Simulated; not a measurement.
Pulling on the P1–H2 bond in PH3 (SMILES P) (multiplicity 1 held, fragments rigid). Energies count from the point at 1.419 Å.
Geometry at that point (charge 0, multiplicity 1):
| atom | x (Å) | y (Å) | z (Å) |
|---|---|---|---|
| P | -0.0010 | 0.0001 | 0.1282 |
| H | -0.4809 | 1.0879 | -0.6459 |
| H | 1.1907 | -0.1237 | -0.6315 |
| H | -0.6944 | -0.9657 | -0.6460 |

R- and RO- levels are restricted; in cc, def2 and unpolarised 6-31G sets they are followed outwards from rest. U- levels take the lowest unrestricted solution at each point, which mixes spins at long bonds. Active spaces are followed from a long bond inwards. Full CI gives the lowest state of the spin. Curves can end on different states.

Frozen-core correlation.

Programs: an electronic-structure code. Values without a source in brackets are computed.

```
level                                energy at R = 4.540 Å (kcal/mol)
-----------------------------------  --------------------------------
R-HF/6-31G                                                     165.90
R-MP2/6-31G                                                       ___
U-SCS-MP2/6-31G                                                 66.05
U-CCSD/6-31G                                                    67.34
R-CCSD(T)/6-31G                                                 64.31
U-CCSD(T)/6-31G                                                 67.50
CASSCF(2,2)/6-31G                                               65.90
FIC-NEVPT4(SD) on CASSCF(2,2)/6-31G                             67.08
FCI/6-31G                                                       67.49
```

At this length R-CCSD(T) lies below full CI (64.31 against 67.49 kcal/mol), which is a failure of coupled cluster on a closed-shell reference as the bond breaks and not the bond's true energy.

### Question
Complete the blanks.

### Answer

- R-MP2/6-31G, energy at R = 4.540 Å (kcal/mol): 91.61

Doubts at one or more of the structures used: a restricted determinant that unrestricted orbitals would lower (R-HF/6-31G, R-MP2/6-31G, R-CCSD(T)/6-31G); a spin-contaminated determinant (U-SCS-MP2/6-31G, U-CCSD/6-31G, U-CCSD(T)/6-31G); other coupled-cluster roots lie near (R-CCSD(T)/6-31G); T1 above 0.05 (R-CCSD(T)/6-31G).
